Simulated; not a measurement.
Basis-set extrapolation for C$_{4}$H$_{6}$S (`C/C=C1\CS1`) (PBE0-D4/def2-TZVP geometry, frozen core). Multiplicity 1, RHF reference.

```tsv
	def2-TZVPP	def2-QZVPP
HF	-552.505637	-552.523688
MP2 correlation	-0.833457	-0.890185
CCSD(T) correlation	-0.917087	not run
```

Energies in hartree. Use E(X) = E(∞) + A·exp(−7.88·√X) for Hartree–Fock and E(X) = E(∞) + B·X^(−2.97) for correlation, with X = 3 and 4, and add CCSD(T) minus MP2 of the smaller set to the MP2 limit.

Q: What is the CCSD(T) energy at the basis-set limit?

A: HF limit: -552.523688 + (-0.018051) × 0.13774 = -552.52617. MP2 limit: -0.890185 + (-0.056728) × 0.74074 = -0.93221. Higher-order term: -0.917087 − (-0.833457) = -0.08363. Total: -553.54201 hartree, 3.25 eV below CCSD(T)/def2-TZVPP.

Wall-clock time of a run on this molecule: PBE0-D4/def2-TZVP vibrational analysis, 2.4 min. It ran on 4 threads of Arm Neoverse V1. Shared host; development build.
